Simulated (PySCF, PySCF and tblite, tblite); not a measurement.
# C4H10S: conformers and averaged spectra, part 2 of 4

PySCF and tblite. Atoms count from 0.

### 5 Shieldings, conformer 1: wB97X-D/pcSseg-1 in chloroform

The job: settings as JSON, then the geometry in Å.

```
{"job": {"xc": "wB97X-D", "basis": "pcSseg-1", "solvent": "chloroform", "kind": "nmr", "pop": true}, "charge": 0, "multiplicity": 1}
C     -2.104965    -0.507367    -0.250521
C     -0.939045     0.449495    -0.035439
C      0.404974    -0.262532    -0.178222
C      1.564207     0.695279     0.037961
S      3.186460    -0.109764    -0.205471
H     -2.068452    -0.934933    -1.249936
H     -3.052006     0.013847    -0.134368
H     -2.070021    -1.320436     0.471250
H     -1.008700     0.890909     0.961566
H     -0.996290     1.262469    -0.762563
H      0.463289    -1.075526     0.550691
H      0.482903    -0.702518    -1.174785
H      1.549102     1.124199     1.040420
H      1.544802     1.503572    -0.692827
H      3.039329    -1.018705     0.756574
```

The program printed:

```text
coarse grid: 12168 points
cycle   1  E = -556.4953823015  dE =  4.271e-01  |g| = 2.606e-01  |ddm| = 3.196e+00
cycle   2  E = -556.5117998366  dE = -1.642e-02  |g| = 1.635e-01  |ddm| = 4.559e-01
cycle   3  E = -556.5179335377  dE = -6.134e-03  |g| = 2.887e-02  |ddm| = 1.512e-01
cycle   4  E = -556.5181503680  dE = -2.168e-04  |g| = 9.683e-03  |ddm| = 3.799e-02
cycle   5  E = -556.5181762154  dE = -2.585e-05  |g| = 2.562e-03  |ddm| = 1.372e-02
cycle   6  E = -556.5181782415  dE = -2.026e-06  |g| = 6.354e-04  |ddm| = 4.279e-03
final grid: 110304 points
cycle   7  E = -556.5532501241  dE = -1.736e-04  |g| = 3.679e-03  |ddm| = 3.626e-02
cycle   8  E = -556.5532534010  dE = -3.277e-06  |g| = 1.611e-03  |ddm| = 7.285e-03
cycle   9  E = -556.5532538543  dE = -4.533e-07  |g| = 5.190e-04  |ddm| = 2.040e-03
cycle  10  E = -556.5532539434  dE = -8.913e-08  |g| = 1.700e-04  |ddm| = 1.005e-03
cycle  11  E = -556.5532539521  dE = -8.611e-09  |g| = 3.265e-05  |ddm| = 2.755e-04
cycle  12  E = -556.5532539526  dE = -5.637e-10  |g| = 1.332e-05  |ddm| = 1.048e-04
converged SCF energy = -556.5532539526

GIAO shielding tensors (ppm)
atom      isotropic    diamagn.    paramagn.     s11        s22        s33       span
  0 C      170.589     246.104     -75.515    159.398    164.474    187.894     28.496
  1 C      160.131     248.209     -88.078    147.851    158.508    174.033     26.182
  2 C      143.382     250.057    -106.675    116.142    137.261    176.742     60.599
  3 C      156.136     247.866     -91.730    135.579    157.815    175.014     39.435
  4 S      594.775    1054.654    -459.879    441.721    522.848    819.757    378.035
  5 H       30.837      29.849       0.988     26.662     29.144     36.705     10.043
  6 H       30.596      28.349       2.248     25.900     27.772     38.118     12.218
  7 H       30.897      30.097       0.800     26.671     29.267     36.755     10.084
  8 H       30.553      32.406      -1.853     25.638     30.669     35.353      9.715
  9 H       30.552      32.145      -1.593     25.634     30.585     35.438      9.804
 10 H       30.538      33.798      -3.260     25.906     32.383     33.326      7.420
 11 H       30.225      32.923      -2.698     25.861     31.730     33.084      7.223
 12 H       29.085      30.798      -1.713     22.481     30.051     34.723     12.242
 13 H       29.758      30.383      -0.625     24.012     29.822     35.438     11.426
 14 H       29.936      29.440       0.496     22.796     28.204     38.808     16.013
```

Run time: 30 s. Hardware: 1 thread of Intel Xeon Platinum 8259CL at 2.50GHz, shared host; peak memory 0.85 GiB.

This run: HOMO -8.71 eV, LUMO 2.65 eV; dipole 2.34 D.

### 6 Single-point energy, conformer 1: PBE0/def2-SVP in chloroform

Changed since step 5:

```diff
@@ -1,2 +1,2 @@
-{"job": {"xc": "wB97X-D", "basis": "pcSseg-1", "solvent": "chloroform", "kind": "nmr", "pop": true}, "charge": 0, "multiplicity": 1}
+{"job": {"xc": "PBE0", "basis": "def2-SVP", "solvent": "chloroform", "kind": "sp"}, "charge": 0, "multiplicity": 1}
 C     -2.104965    -0.507367    -0.250521
```

The program printed:

```text
coarse grid: 12168 points
cycle   1  E = -555.9780947891  dE =  2.282e-01  |g| = 3.174e-01  |ddm| = 3.657e+00
cycle   2  E = -555.9803061022  dE = -2.211e-03  |g| = 3.223e-01  |ddm| = 7.613e-01
cycle   3  E = -556.0083180132  dE = -2.801e-02  |g| = 2.876e-02  |ddm| = 3.512e-01
cycle   4  E = -556.0085101281  dE = -1.921e-04  |g| = 1.172e-02  |ddm| = 6.582e-02
cycle   5  E = -556.0085466558  dE = -3.653e-05  |g| = 2.760e-03  |ddm| = 2.000e-02
cycle   6  E = -556.0085484553  dE = -1.800e-06  |g| = 7.424e-04  |ddm| = 3.246e-03
final grid: 110304 points
cycle   7  E = -556.0678862988  dE = -2.696e-05  |g| = 8.056e-03  |ddm| = 3.239e-02
cycle   8  E = -556.0678798191  dE =  6.480e-06  |g| = 9.425e-03  |ddm| = 2.024e-02
cycle   9  E = -556.0679038965  dE = -2.408e-05  |g| = 4.796e-04  |ddm| = 1.116e-02
cycle  10  E = -556.0679039541  dE = -5.764e-08  |g| = 1.495e-04  |ddm| = 6.856e-04
cycle  11  E = -556.0679039596  dE = -5.531e-09  |g| = 2.884e-05  |ddm| = 1.549e-04
cycle  12  E = -556.0679039598  dE = -2.016e-10  |g| = 8.692e-06  |ddm| = 4.078e-05
converged SCF energy = -556.0679039598
```

Wall time 6.6 s (1 thread of Intel Xeon Platinum 8259CL at 2.50GHz, shared host); peak memory 0.67 GiB.

This run: HOMO -6.61 eV, LUMO 1.25 eV; dipole 2.10 D.

### 7 Shieldings, conformer 2: wB97X-D/pcSseg-1 in chloroform

The job: settings as JSON, then the geometry in Å.

```
{"job": {"xc": "wB97X-D", "basis": "pcSseg-1", "solvent": "chloroform", "kind": "nmr", "pop": false}, "charge": 0, "multiplicity": 1}
C     -2.040805     0.322683    -0.283614
C     -0.656412    -0.301990    -0.393938
C      0.225678     0.066033     0.796349
C      1.618601    -0.535711     0.698527
S      2.565689     0.085312    -0.737041
H     -2.544766    -0.018640     0.618334
H     -2.650550     0.049900    -1.141208
H     -1.969337     1.407600    -0.245738
H     -0.175511     0.036393    -1.314038
H     -0.748985    -1.389112    -0.448843
H      0.303738     1.154416     0.869092
H     -0.235652    -0.295746     1.719517
H      1.569146    -1.614067     0.548978
H      2.205695    -0.327412     1.593524
H      2.529056     1.368331    -0.381580
```

The program printed:

```text
coarse grid: 12168 points
cycle   1  E = -556.4926173331  dE =  4.363e-01  |g| = 2.623e-01  |ddm| = 3.190e+00
cycle   2  E = -556.5090128415  dE = -1.640e-02  |g| = 1.676e-01  |ddm| = 4.517e-01
cycle   3  E = -556.5154924014  dE = -6.480e-03  |g| = 2.887e-02  |ddm| = 1.517e-01
cycle   4  E = -556.5157096051  dE = -2.172e-04  |g| = 9.437e-03  |ddm| = 3.590e-02
cycle   5  E = -556.5157342552  dE = -2.465e-05  |g| = 2.625e-03  |ddm| = 1.292e-02
cycle   6  E = -556.5157363376  dE = -2.082e-06  |g| = 6.393e-04  |ddm| = 4.055e-03
final grid: 110304 points
cycle   7  E = -556.5523801205  dE = -1.766e-04  |g| = 4.704e-03  |ddm| = 3.791e-02
cycle   8  E = -556.5523839180  dE = -3.798e-06  |g| = 3.273e-03  |ddm| = 8.508e-03
cycle   9  E = -556.5523862879  dE = -2.370e-06  |g| = 4.351e-04  |ddm| = 2.717e-03
cycle  10  E = -556.5523863685  dE = -8.059e-08  |g| = 1.691e-04  |ddm| = 1.079e-03
cycle  11  E = -556.5523863762  dE = -7.693e-09  |g| = 4.848e-05  |ddm| = 2.492e-04
cycle  12  E = -556.5523863770  dE = -8.005e-10  |g| = 1.004e-05  |ddm| = 8.884e-05
converged SCF energy = -556.5523863770

GIAO shielding tensors (ppm)
atom      isotropic    diamagn.    paramagn.     s11        s22        s33       span
  0 C      171.047     246.009     -74.962    160.347    164.884    187.911     27.563
  1 C      162.858     248.335     -85.477    148.172    168.446    171.955     23.784
  2 C      147.848     249.061    -101.213    137.273    141.686    164.586     27.313
  3 C      154.867     248.212     -93.345    137.038    158.544    169.017     31.979
  4 S      611.979    1055.930    -443.952    448.588    528.869    858.479    409.892
  5 H       30.841      29.662       1.179     26.509     28.883     37.130     10.621
  6 H       30.554      28.611       1.942     25.845     27.848     37.967     12.122
  7 H       30.976      30.061       0.915     26.601     29.303     37.023     10.422
  8 H       29.552      31.805      -2.253     23.440     30.765     34.451     11.011
  9 H       30.828      32.088      -1.259     25.702     30.580     36.204     10.502
 10 H       30.808      33.091      -2.283     26.519     31.002     34.903      8.385
 11 H       30.056      32.103      -2.047     25.102     29.405     35.659     10.557
 12 H       29.799      30.272      -0.473     24.623     28.482     36.292     11.668
 13 H       28.679      29.392      -0.713     21.633     28.389     36.016     14.383
 14 H       30.311      30.259       0.052     23.275     27.909     39.749     16.474
```

It took 23 s on 1 thread of Intel Xeon Platinum 8259CL at 2.50GHz, shared host; peak memory 0.84 GiB.

This run: HOMO -8.68 eV, LUMO 2.70 eV; dipole 2.19 D.

### 8 Single-point energy, conformer 2: PBE0/def2-SVP in chloroform

Changed since step 7:

```diff
@@ -1,2 +1,2 @@
-{"job": {"xc": "wB97X-D", "basis": "pcSseg-1", "solvent": "chloroform", "kind": "nmr", "pop": false}, "charge": 0, "multiplicity": 1}
+{"job": {"xc": "PBE0", "basis": "def2-SVP", "solvent": "chloroform", "kind": "sp"}, "charge": 0, "multiplicity": 1}
 C     -2.040805     0.322683    -0.283614
```

The program printed:

```text
coarse grid: 12168 points
cycle   1  E = -555.9773484966  dE =  2.341e-01  |g| = 3.202e-01  |ddm| = 3.638e+00
cycle   2  E = -555.9791114434  dE = -1.763e-03  |g| = 3.282e-01  |ddm| = 7.756e-01
cycle   3  E = -556.0081649194  dE = -2.905e-02  |g| = 2.806e-02  |ddm| = 3.603e-01
cycle   4  E = -556.0083462197  dE = -1.813e-04  |g| = 1.128e-02  |ddm| = 5.421e-02
cycle   5  E = -556.0083796870  dE = -3.347e-05  |g| = 2.876e-03  |ddm| = 1.841e-02
cycle   6  E = -556.0083816716  dE = -1.985e-06  |g| = 7.222e-04  |ddm| = 3.205e-03
final grid: 110304 points
cycle   7  E = -556.0677338918  dE = -2.745e-05  |g| = 8.259e-03  |ddm| = 2.890e-02
cycle   8  E = -556.0677275747  dE =  6.317e-06  |g| = 9.574e-03  |ddm| = 1.922e-02
cycle   9  E = -556.0677523457  dE = -2.477e-05  |g| = 5.434e-04  |ddm| = 1.052e-02
cycle  10  E = -556.0677524213  dE = -7.560e-08  |g| = 1.395e-04  |ddm| = 7.025e-04
cycle  11  E = -556.0677524260  dE = -4.712e-09  |g| = 3.310e-05  |ddm| = 1.532e-04
cycle  12  E = -556.0677524263  dE = -2.785e-10  |g| = 8.258e-06  |ddm| = 4.641e-05
converged SCF energy = -556.0677524263
```

Wall time 7.3 s (1 thread of Intel Xeon Platinum 8259CL at 2.50GHz, shared host); peak memory 0.69 GiB.

Key values: HOMO -6.61 eV, LUMO 1.29 eV; dipole 1.94 D.

### 9 Shieldings, conformer 3: wB97X-D/pcSseg-1 in chloroform

The job: settings as JSON, then the geometry in Å.

```
{"job": {"xc": "wB97X-D", "basis": "pcSseg-1", "solvent": "chloroform", "kind": "nmr", "pop": false}, "charge": 0, "multiplicity": 1}
C     -1.744246    -0.024276     1.136745
C     -0.400876     0.452214     0.599005
C     -0.015129    -0.287020    -0.680206
C      1.261105     0.239939    -1.319723
S      2.770754    -0.125968    -0.353337
H     -1.710199    -1.088796     1.357226
H     -2.532293     0.149315     0.407028
H     -1.999072     0.507597     2.050272
H      0.364776     0.288922     1.360770
H     -0.450999     1.525273     0.395841
H      0.105219    -1.350872    -0.464751
H     -0.822501    -0.181997    -1.410378
H      1.217600     1.318391    -1.471898
H      1.436372    -0.246448    -2.279210
H      2.515074     0.708664     0.650702
```

The program printed:

```text
coarse grid: 12168 points
cycle   1  E = -556.4927395464  dE =  4.315e-01  |g| = 2.618e-01  |ddm| = 3.191e+00
cycle   2  E = -556.5090835042  dE = -1.634e-02  |g| = 1.674e-01  |ddm| = 4.625e-01
cycle   3  E = -556.5155448536  dE = -6.461e-03  |g| = 2.870e-02  |ddm| = 1.530e-01
cycle   4  E = -556.5157591398  dE = -2.143e-04  |g| = 9.592e-03  |ddm| = 3.610e-02
cycle   5  E = -556.5157846315  dE = -2.549e-05  |g| = 2.628e-03  |ddm| = 1.328e-02
cycle   6  E = -556.5157867464  dE = -2.115e-06  |g| = 6.418e-04  |ddm| = 4.117e-03
final grid: 110304 points
cycle   7  E = -556.5526929533  dE = -1.620e-04  |g| = 4.340e-03  |ddm| = 3.692e-02
cycle   8  E = -556.5526965112  dE = -3.558e-06  |g| = 2.913e-03  |ddm| = 8.053e-03
cycle   9  E = -556.5526983315  dE = -1.820e-06  |g| = 4.561e-04  |ddm| = 2.535e-03
cycle  10  E = -556.5526984199  dE = -8.843e-08  |g| = 1.702e-04  |ddm| = 1.072e-03
cycle  11  E = -556.5526984279  dE = -7.954e-09  |g| = 4.651e-05  |ddm| = 2.546e-04
cycle  12  E = -556.5526984286  dE = -7.567e-10  |g| = 1.091e-05  |ddm| = 8.783e-05
converged SCF energy = -556.5526984286

GIAO shielding tensors (ppm)
atom      isotropic    diamagn.    paramagn.     s11        s22        s33       span
  0 C      170.816     245.878     -75.062    160.153    164.361    187.933     27.780
  1 C      163.121     249.059     -85.938    148.106    169.234    172.022     23.915
  2 C      147.868     248.866    -100.998    137.776    139.687    166.142     28.366
  3 C      155.561     247.983     -92.423    137.749    158.439    170.494     32.744
  4 S      616.997    1055.782    -438.785    480.100    574.795    796.095    315.996
  5 H       30.896      29.917       0.978     26.536     29.160     36.991     10.456
  6 H       30.837      29.783       1.053     26.473     28.922     37.114     10.641
  7 H       30.539      28.603       1.936     25.764     27.836     38.016     12.252
  8 H       30.170      32.924      -2.753     24.348     31.693     34.470     10.122
  9 H       30.937      32.545      -1.608     25.836     30.888     36.087     10.251
 10 H       30.481      32.347      -1.865     26.375     30.437     34.632      8.258
 11 H       30.166      32.408      -2.243     24.940     29.820     35.737     10.797
 12 H       29.226      30.423      -1.197     23.415     28.621     35.643     12.228
 13 H       29.320      29.440      -0.119     22.832     28.454     36.674     13.843
 14 H       29.638      30.289      -0.651     21.851     28.925     38.139     16.287
```

Wall time 27 s (1 thread of Intel Xeon Platinum 8259CL at 2.50GHz, shared host); peak memory 0.82 GiB.

In short: HOMO -8.75 eV, LUMO 2.72 eV; dipole 2.25 D.

### 10 Single-point energy, conformer 3: PBE0/def2-SVP in chloroform

Changed since step 9:

```diff
@@ -1,2 +1,2 @@
-{"job": {"xc": "wB97X-D", "basis": "pcSseg-1", "solvent": "chloroform", "kind": "nmr", "pop": false}, "charge": 0, "multiplicity": 1}
+{"job": {"xc": "PBE0", "basis": "def2-SVP", "solvent": "chloroform", "kind": "sp"}, "charge": 0, "multiplicity": 1}
 C     -1.744246    -0.024276     1.136745
```

The program printed:

```text
coarse grid: 12168 points
cycle   1  E = -555.9771340633  dE =  2.297e-01  |g| = 3.190e-01  |ddm| = 3.649e+00
cycle   2  E = -555.9790850535  dE = -1.951e-03  |g| = 3.256e-01  |ddm| = 7.779e-01
cycle   3  E = -556.0076664611  dE = -2.858e-02  |g| = 2.772e-02  |ddm| = 3.567e-01
cycle   4  E = -556.0078437721  dE = -1.773e-04  |g| = 1.123e-02  |ddm| = 5.696e-02
cycle   5  E = -556.0078773434  dE = -3.357e-05  |g| = 2.733e-03  |ddm| = 1.905e-02
cycle   6  E = -556.0078791290  dE = -1.786e-06  |g| = 7.009e-04  |ddm| = 3.057e-03
final grid: 110304 points
cycle   7  E = -556.0676962293  dE = -2.968e-05  |g| = 8.346e-03  |ddm| = 2.990e-02
cycle   8  E = -556.0676896112  dE =  6.618e-06  |g| = 9.717e-03  |ddm| = 1.974e-02
cycle   9  E = -556.0677151550  dE = -2.554e-05  |g| = 5.252e-04  |ddm| = 1.070e-02
cycle  10  E = -556.0677152246  dE = -6.957e-08  |g| = 1.497e-04  |ddm| = 6.871e-04
cycle  11  E = -556.0677152301  dE = -5.487e-09  |g| = 3.249e-05  |ddm| = 1.591e-04
cycle  12  E = -556.0677152303  dE = -2.676e-10  |g| = 8.857e-06  |ddm| = 4.881e-05
converged SCF energy = -556.0677152303
```

It took 9 s on 1 thread of Intel Xeon Platinum 8259CL at 2.50GHz, shared host; peak memory 0.69 GiB.

Key values: HOMO -6.66 eV, LUMO 1.31 eV; dipole 2.00 D.

### 11 Shieldings, conformer 4: wB97X-D/pcSseg-1 in chloroform

The job: settings as JSON, then the geometry in Å.

```
{"job": {"xc": "wB97X-D", "basis": "pcSseg-1", "solvent": "chloroform", "kind": "nmr", "pop": false}, "charge": 0, "multiplicity": 1}
C     -1.869012    -0.233605    -0.428885
C     -0.953258     0.502293     0.542071
C      0.483499     0.634151     0.033491
C      1.202459    -0.703288    -0.032916
S      2.923001    -0.530131    -0.623708
H     -1.569237    -1.272209    -0.542256
H     -1.846076     0.240669    -1.407517
H     -2.893392    -0.215937    -0.064331
H     -0.949313    -0.015610     1.504160
H     -1.348722     1.506626     0.709026
H      0.481051     1.089680    -0.959125
H      1.035617     1.299453     0.703527
H      0.737116    -1.371270    -0.755703
H      1.228812    -1.192708     0.941387
H      3.333041     0.269876     0.358866
```

The program printed:

```text
coarse grid: 12168 points
cycle   1  E = -556.4932037026  dE =  4.299e-01  |g| = 2.602e-01  |ddm| = 3.189e+00
cycle   2  E = -556.5096863352  dE = -1.648e-02  |g| = 1.616e-01  |ddm| = 4.540e-01
cycle   3  E = -556.5157021539  dE = -6.016e-03  |g| = 2.713e-02  |ddm| = 1.489e-01
cycle   4  E = -556.5158995024  dE = -1.973e-04  |g| = 8.690e-03  |ddm| = 3.714e-02
cycle   5  E = -556.5159207568  dE = -2.125e-05  |g| = 2.592e-03  |ddm| = 1.283e-02
cycle   6  E = -556.5159227280  dE = -1.971e-06  |g| = 6.141e-04  |ddm| = 4.109e-03
final grid: 110304 points
cycle   7  E = -556.5521494603  dE = -1.852e-04  |g| = 4.336e-03  |ddm| = 3.682e-02
cycle   8  E = -556.5521531100  dE = -3.650e-06  |g| = 2.821e-03  |ddm| = 8.105e-03
cycle   9  E = -556.5521548134  dE = -1.703e-06  |g| = 5.519e-04  |ddm| = 2.611e-03
cycle  10  E = -556.5521549325  dE = -1.191e-07  |g| = 1.541e-04  |ddm| = 1.126e-03
cycle  11  E = -556.5521549403  dE = -7.817e-09  |g| = 4.424e-05  |ddm| = 2.971e-04
cycle  12  E = -556.5521549412  dE = -8.608e-10  |g| = 1.581e-05  |ddm| = 1.060e-04
converged SCF energy = -556.5521549412

GIAO shielding tensors (ppm)
atom      isotropic    diamagn.    paramagn.     s11        s22        s33       span
  0 C      172.546     247.751     -75.205    157.698    173.183    186.755     29.057
  1 C      161.837     247.170     -85.333    155.298    157.622    172.591     17.293
  2 C      145.294     249.101    -103.807    126.259    139.244    170.380     44.121
  3 C      157.750     249.035     -91.285    136.824    162.804    173.621     36.797
  4 S      593.318    1054.810    -461.492    443.338    518.610    818.007    374.670
  5 H       30.684      31.099      -0.415     25.766     30.621     35.666      9.900
  6 H       31.103      30.437       0.667     27.040     29.180     37.090     10.050
  7 H       30.662      28.781       1.880     26.020     27.773     38.192     12.172
  8 H       30.611      31.816      -1.205     26.294     29.653     35.887      9.593
  9 H       30.239      30.850      -0.610     24.753     29.052     36.913     12.160
 10 H       30.284      32.367      -2.084     26.190     30.850     33.811      7.622
 11 H       30.242      32.694      -2.452     24.882     31.315     34.530      9.648
 12 H       29.501      31.269      -1.769     23.000     30.307     35.195     12.195
 13 H       29.329      31.251      -1.923     22.537     30.360     35.090     12.553
 14 H       29.969      29.498       0.471     22.802     28.107     38.998     16.196
```

Wall time 22 s (1 thread of Intel Xeon Platinum 8259CL at 2.50GHz, shared host); peak memory 0.81 GiB.

This run: HOMO -8.72 eV, LUMO 2.61 eV; dipole 2.35 D.

### 12 Single-point energy, conformer 4: PBE0/def2-SVP in chloroform

Changed since step 11:

```diff
@@ -1,2 +1,2 @@
-{"job": {"xc": "wB97X-D", "basis": "pcSseg-1", "solvent": "chloroform", "kind": "nmr", "pop": false}, "charge": 0, "multiplicity": 1}
+{"job": {"xc": "PBE0", "basis": "def2-SVP", "solvent": "chloroform", "kind": "sp"}, "charge": 0, "multiplicity": 1}
 C     -1.869012    -0.233605    -0.428885
```

The program printed:

```text
coarse grid: 12168 points
cycle   1  E = -555.9767984494  dE =  2.290e-01  |g| = 3.183e-01  |ddm| = 3.655e+00
cycle   2  E = -555.9784211435  dE = -1.623e-03  |g| = 3.267e-01  |ddm| = 7.556e-01
cycle   3  E = -556.0070699113  dE = -2.865e-02  |g| = 3.092e-02  |ddm| = 3.452e-01
cycle   4  E = -556.0072862342  dE = -2.163e-04  |g| = 1.293e-02  |ddm| = 6.760e-02
cycle   5  E = -556.0073294523  dE = -4.322e-05  |g| = 3.598e-03  |ddm| = 2.136e-02
cycle   6  E = -556.0073326139  dE = -3.162e-06  |g| = 7.867e-04  |ddm| = 3.911e-03
final grid: 110304 points
cycle   7  E = -556.0669023843  dE = -2.987e-05  |g| = 8.393e-03  |ddm| = 3.117e-02
cycle   8  E = -556.0668942929  dE =  8.091e-06  |g| = 1.004e-02  |ddm| = 2.024e-02
cycle   9  E = -556.0669214248  dE = -2.713e-05  |g| = 5.439e-04  |ddm| = 1.127e-02
cycle  10  E = -556.0669214984  dE = -7.357e-08  |g| = 1.655e-04  |ddm| = 7.410e-04
cycle  11  E = -556.0669215052  dE = -6.853e-09  |g| = 3.422e-05  |ddm| = 1.804e-04
cycle  12  E = -556.0669215055  dE = -2.848e-10  |g| = 9.386e-06  |ddm| = 4.932e-05
converged SCF energy = -556.0669215055
```

Wall time 5.9 s (1 thread of Intel Xeon Platinum 8259CL at 2.50GHz, shared host); peak memory 0.68 GiB.

This run: HOMO -6.62 eV, LUMO 1.20 eV; dipole 2.11 D.

(Part 2 of 4 ends here.)
